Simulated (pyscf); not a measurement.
This saddle point was located with ωB97X-D3(BJ)/def2-SVP in PySCF.

```xyz
9

C      0.9399    -0.3327     0.1511
Ge    -0.3322     1.1008    -0.1737
H      1.8614    -0.1258    -0.4124
H      0.5189    -1.2885    -0.1966
H      1.1853    -0.4107     1.2195
H      0.4112     2.2695     0.9197
H     -1.5320     1.1594     0.8065
H     -0.9653     0.9519    -1.5678
Cl     0.8537     3.0344    -0.9191
```
Charge 0, spin multiplicity 2.

Surface: doublet, charge 0. Lowest wavenumbers (cm⁻¹): 428i, 79, 109, 318, 437.

Task: Which two sides does it connect, and which bonds change?

Result: H₃C–GeH₂–Cl (SMILES [CH3][GeH2][Cl]) + H• (SMILES [H]) ⇌ H₃C–GeH₂• (SMILES [CH3][GeH2]) + HCl (SMILES Cl), an atom transfer read from left to right: Cl–Ge broken and Cl–H formed. At ωB97M-D3(BJ)/def2-TZVP it lies +0.65 eV from the left side and +0.86 eV from the right (each side as separated species at their lowest minima found). At the saddle there is also a short Ge–H contact that neither side keeps. This saddle turned up in a search for another step; its sides and bond changes are read from the two ends of the descent. The same reactants have a lower exit, to H₃C–GeH•–Cl + H₂ (barrier +0.13 eV at ωB97M-D3(BJ)/def2-TZVP, against +0.65 eV here). This is the saddle that the search found; another between the same sides may lie lower. The angle at the transferred Cl is 46°: a side-on saddle, likely not the lowest. Elements up to Kr have no core potential and no relativistic terms here.
